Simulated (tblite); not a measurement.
**C2HF2O− (SMILES [O-]C=C(F)F) at GFN1-xTB**

What is the energy change on altering one bond length of C2HF2O− at GFN1-xTB? 

Program for the calculation: tblite 0.8.0.

7 further runs of the same task are left out: 7 set aside as unsound or not needed.

## Step 1: The structure to begin with

C2HF2O−: 6 atoms, total charge -1, spin state singlet. As SMILES, `[O-]C=C(F)F`. The shape is that of a GFN2-xTB optimisation.

Bond lengths: O1–C2 1.257 Å, C2–C3 1.347 Å, C3–F4 1.379 Å, C3–F5 1.390 Å, C2–H6 1.123 Å. Angles: O1–C2–C3 130.3°, C2–C3–F4 129.5°, C2–C3–F5 123.0°, F4–C3–F5 107.5°, O1–C2–H6 119.6°, C3–C2–H6 110.1°.

## Step 2: Energy and gradient at GFN1-xTB

File molecule.xyz:

```xyz
6
start geometry
O     -0.892860    -0.707900     1.454330
C     -0.392090     0.096140     0.627810
C      0.317980    -0.136080    -0.492650
F      0.675620    -1.335350    -1.071470
F      0.795690     0.881650    -1.310380
H     -0.504340     1.201540     0.792370
```

File script.py:

```python
import json
import numpy as np
from tblite.interface import Calculator
from tblite.interface import symbols_to_numbers

symbols = list(map(str, np.loadtxt("molecule.xyz", skiprows=2, usecols=0, dtype=str, ndmin=1)))
numbers = np.array(symbols_to_numbers(symbols))
positions = np.loadtxt("molecule.xyz", skiprows=2, usecols=(1, 2, 3), ndmin=2) / 0.529177210903

tb = Calculator("GFN1-xTB", numbers, positions, charge=-1, uhf=0)
tb.set("verbosity", 0)
tb.set("accuracy", 0.1)
tb.add("spin-polarization", 1.0)
res = tb.singlepoint()

print(f"E(total): {res.get('energy') * 27.211386:.8f} eV")
eps = np.atleast_2d(res.get("orbital-energies")) * 27.211386
occ = np.atleast_2d(res.get("orbital-occupations"))
filled = occ.sum(axis=0) if eps.shape[0] == 1 else occ[0]
homo = np.nonzero(filled > 0.5)[0].max()
print("  MO   occupation   energy/eV")
for i in range(max(0, homo - 4), min(eps.shape[1], homo + 5)):
    print(f"{i + 1:4d} {filled[i]:10.4f} {eps[0, i]:12.4f}")
mu = res.get("dipole") * 2.541746
print(f"|mu|: {np.linalg.norm(mu):.4f} D, components " + " ".join(f"{c:.4f}" for c in mu))
q = res.get("charges")
g = res.get("gradient")
print("atom     charge      dE/dx        dE/dy        dE/dz   (Eh/bohr)")
for i, s in enumerate(symbols):
    print(f"{s:<2}{i + 1:<3} {q[i]:9.4f} {g[i, 0]:12.7f} {g[i, 1]:12.7f} {g[i, 2]:12.7f}")
print(f"gradient norm {np.linalg.norm(g):.6f} Eh/bohr")
out = {k: np.asarray(res.get(k)).tolist() for k in ("energy", "gradient", "charges", "dipole", "orbital-energies", "orbital-occupations")}
out.update(symbols=symbols, positions=(positions * 0.529177210903).tolist())
json.dump(out, open("results.json", "w"))
```

Run with:

```
$ python script.py
```

The log of the run:

```text
E(total): -542.79701846 eV
  MO   occupation   energy/eV
  11     1.0000      -8.6941
  12     1.0000      -8.1141
  13     1.0000      -8.0873
  14     1.0000      -5.2423
  15     1.0000      -4.1366
  16     0.0000       0.8050
  17     0.0000       2.6694
  18     0.0000       4.2493
  19     0.0000       5.2936
|mu|: 3.9587 D, components 1.1528 3.2665 -1.9164
atom     charge      dE/dx        dE/dy        dE/dz   (Eh/bohr)
O 1     -0.7198    0.0060052    0.0115762   -0.0099794
C 2      0.2306   -0.0044264   -0.0120593    0.0076005
C 3      0.2343   -0.0044528    0.0017181    0.0071022
F 4     -0.3285    0.0014186   -0.0019147   -0.0022948
F 5     -0.3532    0.0024435    0.0013074   -0.0040149
H 6     -0.0634   -0.0009881   -0.0006278    0.0015862
gradient norm 0.024582 Eh/bohr
```

Wall time 0.27 s (1 thread of Intel Xeon at 2.70GHz, shared host).

## Step 3: The distorted shape, same level

File xtb_job.py:

```python
"""GFN1-xTB energy and gradient with ASE"""
import json
import numpy as np
from ase import Atoms
from ase.units import Bohr
from tblite.ase import TBLite
from ase.units import kJ, mol as mol_
from ase.units import Debye

atoms = Atoms(["O", "C", "C", "F", "F", "H"], positions=Bohr * np.array([
    [-2.498252, 1.381751, 4.060829],
    [-1.551934, 2.901166, 2.498932],
    [-0.210096, 2.462334, 0.381570],
    [1.276737, -2.523446, -2.024785],
    [0.692645, 4.385565, -1.163716],
    [-1.764056, 4.990069, 2.809906],
]))
start = atoms.get_positions()

atoms.calc = TBLite(
    method="GFN1-xTB",
    charge=-1,
    multiplicity=1,
    accuracy=0.1,
    spin_polarization=1.0,
    verbosity=0,
)
print(f"Potential energy: {atoms.get_potential_energy() / (kJ / mol_):.6f} kJ/mol")
print(f"Dipole: {np.linalg.norm(atoms.get_dipole_moment()) / Debye:.4f} D")
print("Charges:", np.round(atoms.get_charges(), 4))
print("Forces (eV/angstrom):")
for a, F in zip(atoms, atoms.get_forces()):
    print(f"{a.symbol:<2} {F[0]:11.6f} {F[1]:11.6f} {F[2]:11.6f}")
json.dump(dict(energy=atoms.get_potential_energy(), forces=atoms.get_forces().tolist(), dipole=atoms.get_dipole_moment().tolist(), charges=atoms.get_charges().tolist(),
               symbols=atoms.get_chemical_symbols(), start=start.tolist(), final=atoms.positions.tolist()), open("results.json", "w"))
```

Run with:

```
$ python xtb_job.py
```

The log of the run:

```text
Potential energy: -51999.449885 kJ/mol
Dipole: 3.0788 D
Charges: [-0.6103  0.274   0.1284 -0.5683 -0.2681  0.0443]
Forces (eV/angstrom):
O     0.039601    0.848574   -0.074118
C    -0.083571   -1.544834   -0.050803
C     0.403155    2.166354   -0.558831
F    -0.087315    0.385448    0.139660
F    -0.540968   -1.462171    0.841926
H     0.269097   -0.393371   -0.297833
```

Run time: 0.39 s. Hardware: 1 thread of Intel Xeon at 2.70GHz, shared host.

## Step 4: Outcome

Level: GFN1-xTB.

```
                                                         quantity         value
                                        first shape: total energy  -19.94742 Eh
                                         first shape: HOMO energy      -4.14 eV
                                         first shape: LUMO energy       0.81 eV
                                       first shape: HOMO–LUMO gap       4.94 eV
                            first shape: largest force on an atom    0.844 eV/Å
                                    distorted shape: total energy  -19.80554 Eh
                        distorted shape: largest force on an atom    2.273 eV/Å
energy change with the C3–F4 bond stretched from 1.379 to 3.033 Å      3.861 eV
```

In words: With the C3–F4 bond stretched from 1.379 to 3.033 Å the energy rises by 3.86 eV (89 kcal/mol). The first shape isn't relaxed at this level, so the change isn't measured from a minimum. The largest force (first shape) is 0.84 eV/Å: the shape isn't a stationary point for this species at this level.
